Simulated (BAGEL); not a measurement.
# HF/6-31G(d) (density fitting with qzvpp-jkfit, spherical functions) run of [C3H5]− (SMILES C=C[CH2-])

What is the vertical ionisation energy of [C3H5]− at HF/6-31G* (density fitting with qzvpp-jkfit, spherical functions)? 

The results are computed with BAGEL 1.2.2.

1 further run of the same task is left out (it didn't finish).

### Step 1. Starting point

The species is [C3H5]− (8 atoms), meant as a singlet with charge -1. As SMILES, `C=C[CH2-]`. The coordinates come from a GFN2-xTB relaxation. This is one conformer, not always the lowest.

Bond lengths: C1–C2 1.373 Å, C2–C3 1.374 Å, C1–H4 1.084 Å, C1–H5 1.085 Å, C2–H6 1.100 Å, C3–H7 1.084 Å, C3–H8 1.085 Å. Angles: C1–C2–C3 129.8°, C1–C2–H6 115.1°, C3–C2–H6 115.1°, C2–C1–H4 122.0°, C2–C1–H5 121.9°, C2–C3–H7 122.0°, C2–C3–H8 121.9°, H4–C1–H5 116.1°, H7–C3–H8 116.1°.

### Step 2. A single-point energy at HF/6-31G(d) (density fitting with qzvpp-jkfit, spherical functions)

calc.json reads:

```json
{ "bagel" : [

{
  "title" : "molecule",
  "basis" : "6-31gs.json",
  "df_basis" : "qzvpp-jkfit",
  "angstrom" : true,
  "geometry" : [
    { "atom" : "C", "xyz" : [      -0.442920,       0.972840,      -0.656060 ] },
    { "atom" : "C", "xyz" : [       0.234840,       0.220100,       0.271580 ] },
    { "atom" : "C", "xyz" : [       0.265400,      -1.142430,       0.444810 ] },
    { "atom" : "H", "xyz" : [      -1.078560,       0.521640,      -1.409180 ] },
    { "atom" : "H", "xyz" : [      -0.368470,       2.055030,      -0.681190 ] },
    { "atom" : "H", "xyz" : [       0.847520,       0.794620,       0.981140 ] },
    { "atom" : "H", "xyz" : [      -0.302810,      -1.815020,      -0.187050 ] },
    { "atom" : "H", "xyz" : [       0.845000,      -1.606780,       1.235950 ] }
  ]
},

{
  "title" : "hf",
  "charge" : -1
},

{
  "title" : "print",
  "file" : "orbitals.molden",
  "orbitals" : true
}

]}
```

The basis set 6-31G* is read from a file made from the Basis Set Exchange's data (not shown).

Command:

```console
BAGEL_NUM_THREADS=1 BAGEL calc.json > calc.out
```

What it wrote:

```text
* using 1 threads per process

  ===============================================================
  ===============================================================

  *** Geometry ***

  { "atom" : "C", "xyz" : [     -0.836997,      1.838401,     -1.239774 ] },
  { "atom" : "C", "xyz" : [      0.443783,      0.415929,      0.513212 ] },
  { "atom" : "C", "xyz" : [      0.501533,     -2.158880,      0.840569 ] },
  { "atom" : "H", "xyz" : [     -2.038183,      0.985757,     -2.662964 ] },
  { "atom" : "H", "xyz" : [     -0.696307,      3.883444,     -1.287263 ] },
  { "atom" : "H", "xyz" : [      1.601581,      1.501614,      1.854086 ] },
  { "atom" : "H", "xyz" : [     -0.572228,     -3.429891,     -0.353473 ] },
  { "atom" : "H", "xyz" : [      1.596819,     -3.036374,      2.335607 ] },

  Number of auxiliary basis functions:      315

  Since a DF basis is specified, we compute 2- and 3-index integrals:
    o Being stored without compression. Storage requirement is 0.007 GB

  Number of basis functions:       52
  Number of electrons      :       23

    * METHOD: MOLECULE                             0.08

  *** RHF ***

  === Nuclear Repulsion ===
    64.9527430804

      * DIIS with orbital gradients will be used.

  === RHF iteration (6-31gs.json) ===
      0       -116.23274183          0.02608437           0.01
      1       -116.36671676          0.01047800           0.01
      2       -116.39102110          0.00206369           0.01
      3       -116.39203719          0.00042104           0.01
      4       -116.39207970          0.00011656           0.01
      5       -116.39208703          0.00003547           0.01
      6       -116.39208764          0.00000672           0.01
      7       -116.39208765          0.00000135           0.01
      8       -116.39208765          0.00000023           0.01
      9       -116.39208765          0.00000006           0.01
     10       -116.39208765          0.00000002           0.01
     11       -116.39208765          0.00000000           0.01
    * SCF iteration converged.

    * Permanent dipole moment:
           (   -0.188111,    -0.183198,    -0.228419) a.u.

    * METHOD: HF                                   0.19

    * METHOD: PRINT                                0.01

  ===============================================================
```

It took 0.4 s on 1 thread of Arm Neoverse V1, shared host.

### Step 3. Doublet neutral C3H5

input.json reads:

```json
{ "bagel": [

{
  "title": "molecule",
  "basis": "6-31gs.json",
  "df_basis": "qzvpp-jkfit",
  "angstrom": true,
  "geometry": [
    { "atom": "C", "xyz": [   -0.442920,    0.972840,   -0.656060 ] },
    { "atom": "C", "xyz": [    0.234840,    0.220100,    0.271580 ] },
    { "atom": "C", "xyz": [    0.265400,   -1.142430,    0.444810 ] },
    { "atom": "H", "xyz": [   -1.078560,    0.521640,   -1.409180 ] },
    { "atom": "H", "xyz": [   -0.368470,    2.055030,   -0.681190 ] },
    { "atom": "H", "xyz": [    0.847520,    0.794620,    0.981140 ] },
    { "atom": "H", "xyz": [   -0.302810,   -1.815020,   -0.187050 ] },
    { "atom": "H", "xyz": [    0.845000,   -1.606780,    1.235950 ] }
  ]
},
{ "title": "uhf", "nopen": 1 },
{ "title": "print", "file": "orbitals.molden", "orbitals": true }

]}
```

The basis set 6-31G* is read from a file made from the Basis Set Exchange's data (not shown).

Command:

```console
BAGEL_NUM_THREADS=1 BAGEL input.json > input.out
```

What it wrote:

```text
* using 1 threads per process

  ===============================================================
  ===============================================================

  *** Geometry ***

  { "atom" : "C", "xyz" : [     -0.836997,      1.838401,     -1.239774 ] },
  { "atom" : "C", "xyz" : [      0.443783,      0.415929,      0.513212 ] },
  { "atom" : "C", "xyz" : [      0.501533,     -2.158880,      0.840569 ] },
  { "atom" : "H", "xyz" : [     -2.038183,      0.985757,     -2.662964 ] },
  { "atom" : "H", "xyz" : [     -0.696307,      3.883444,     -1.287263 ] },
  { "atom" : "H", "xyz" : [      1.601581,      1.501614,      1.854086 ] },
  { "atom" : "H", "xyz" : [     -0.572228,     -3.429891,     -0.353473 ] },
  { "atom" : "H", "xyz" : [      1.596819,     -3.036374,      2.335607 ] },

  Number of auxiliary basis functions:      315

  Since a DF basis is specified, we compute 2- and 3-index integrals:
    o Being stored without compression. Storage requirement is 0.007 GB

  Number of basis functions:       52
  Number of electrons      :       23

    * METHOD: MOLECULE                             0.08

  *** Open-shell HF ***

  === Nuclear Repulsion ===
    64.9527430804

      * DIIS with orbital gradients will be used.

  === UHF iteration (6-31gs.json) ===
      0       -116.37103744          0.03592611           0.02
      1       -116.44668011          0.01059563           0.02
      2       -116.45823966          0.00404168           0.02
      3       -116.46151185          0.00088424           0.02
      4       -116.46376396          0.00031000           0.02
      5       -116.46452727          0.00022525           0.02
      6       -116.46549244          0.00005922           0.02
      7       -116.46550509          0.00001574           0.02
      8       -116.46550882          0.00000473           0.02
      9       -116.46550955          0.00000207           0.02
     10       -116.46550975          0.00000063           0.02
     11       -116.46550981          0.00000031           0.02
     12       -116.46550982          0.00000013           0.02
     13       -116.46550982          0.00000003           0.02
     14       -116.46550982          0.00000001           0.02
     15       -116.46550982          0.00000001           0.02
    * SCF iteration converged.

    * S^2 (UHF) is 0.9562

    * Permanent dipole moment:
           (   -0.002129,    -0.004601,    -0.007366) a.u.

    * METHOD: UHF                                  0.41

    * METHOD: PRINT                                0.01

  ===============================================================
```

Wall time 0.62 s (1 thread of Arm Neoverse V1, shared host).

### Step 4. Results

At HF/6-31G* (density fitting with qzvpp-jkfit, spherical functions):

```
                                                              quantity          value
                                         singlet [C3H5]−: total energy  -116.39209 Eh
                                          singlet [C3H5]−: HOMO energy        0.40 eV
                                          singlet [C3H5]−: LUMO energy       12.59 eV
singlet [C3H5]−: HOMO–LUMO gap (to an unbound level, set by the basis)       12.19 eV
                                    doublet neutral C3H5: total energy  -116.46551 Eh
                                   doublet neutral C3H5: dipole moment         0.02 D
                                            doublet neutral C3H5: ⟨S²⟩          0.956
                   vertical detachment energy (to the doublet neutral)      -1.998 eV
```

The species is unbound against losing an electron at this level, by 2.00 eV (−46 kcal/mol); missing correlation or diffuse functions can give that sign where the real anion is bound. The HOMO (singlet [C3H5]−) lies at positive energy, 0.40 eV: the electron is unbound at this level or held by a compact basis; values depend on the basis. ⟨S²⟩ (doublet neutral C3H5) is 0.96 where a pure doublet has 0.75: the reference is spin-contaminated.
